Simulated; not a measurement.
Input (CCSDT(Q)/def2-SVP):

Input:
```yaml
crystal:
  periodic: [false, false, false]
  atoms:
    - {symbol: Bi, position_ang: [0.00000000, 0.00000000, 0.00000000]}
basis:
  gaussian:
    orbitals: def2-SVP
magnetization: {spin_polarized: true, initial_magnetization: 3}
correlation: {method: ccsdt_q, electrons: outside_noble_gas}
scf: {lower_state_search: full}
```

End of the output:

```
integrals: 0.01 GiB planned
203 factors; integrals over basis functions are off by at most 2.4e-8 eV
mean field: 0.05 GiB planned
mean field evaluation 1: about -5811.9851 eV, gradient 3.4e0 eV
mean field evaluation 2: about -5811.9870 eV, gradient 3.4e0 eV
mean field evaluation 4: about -5812.1110 eV, gradient 2.3e-1 eV
mean field evaluation 8: about -5812.1117 eV, gradient 1.0e-6 eV
mean field evaluation 16: about -5811.9481 eV, gradient 3.2e0 eV
mean field evaluation 32: about -5812.1117 eV, gradient 4.8e-4 eV
mean field -5812.11166796 eV, -213.5911642067 hartree, gradient 2.2e-6 eV, S^2 3.756536; 2 other end points of the search recorded, 0 dependent functions left out
9 core orbitals not correlated
reference -5812.11166796 eV, -213.5911642067 hartree; 4, 1 occupied and 13, 16 virtual orbitals, 203 factors
second order -1.02011159 eV of doubles, -0.00000000 eV of singles
coupled cluster: 0.05 GiB planned
cycle   1  -1.23113521 eV  change   -2.1e-1 eV  update   3.6e-2
cycle   2  -1.30274628 eV  change   -7.2e-2 eV  update   1.1e-2
cycle   3  -1.30646544 eV  change   -3.7e-3 eV  update   1.7e-3
cycle   4  -1.30632073 eV  change    1.4e-4 eV  update   2.1e-4
cycle   5  -1.30622147 eV  change    9.9e-5 eV  update   4.0e-5
cycle   6  -1.30625544 eV  change   -3.4e-5 eV  update   1.1e-5
cycle   7  -1.30624787 eV  change    7.6e-6 eV  update   2.1e-6
cycle   8  -1.30624885 eV  change   -9.7e-7 eV  update   3.0e-7
cycle   9  -1.30624843 eV  change    4.1e-7 eV  update   6.5e-8
perturbative correction -0.00083688 eV, -0.0000307549 hartree
Total energy: -5813.41875328 eV, -213.6391987062 hartree
```
